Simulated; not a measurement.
Wurtzite ZnSe (metastable phase), treated with PBEsol-D3(BJ) (plane waves, PAW).

Numerical settings: plane-wave cutoff 520 eV, 12×12×6 k mesh (along the axes of the cell as run), Fermi–Dirac smearing 0.01 eV, scalar-relativistic PAW data made under PBE.

Equation-of-state points:

| V (Å³/atom) | E − E_lowest (meV/atom) | P (GPa) |
|---|---|---|
| 20.803 | 8.16 | 3.13 |
| 21.237 | 1.96 | 1.48 |
| 21.670 | 0.00 | 0.00 |
| 22.103 | 1.83 | -1.33 |
| 22.537 | 7.06 | -2.52 |

Estimate the bulk modulus from the pressures at 21.237 and 22.103 Å³/atom, and compare it with a fit to all energies.

B = −V dP/dV. Between V = 21.237 and 22.103 Å³/atom, dP/dV = (-1.33 − (1.48))/(22.103 − 21.237) = -3.24 GPa per Å³/atom; at the midpoint 21.670 Å³/atom this gives B ≈ 70.3 GPa. The third-order Birch–Murnaghan fit gives V0 = 21.669 Å³/atom, B0 = 70.0 GPa, B′ = 4.5, which lies within 1 % of that estimate.

Shape and atoms are relaxed at each volume.

Note: the bulk modulus comes from volumes at which shape and atoms were relaxed.

Computed values are for the static lattice.

The result took roughly 6 core-minutes.
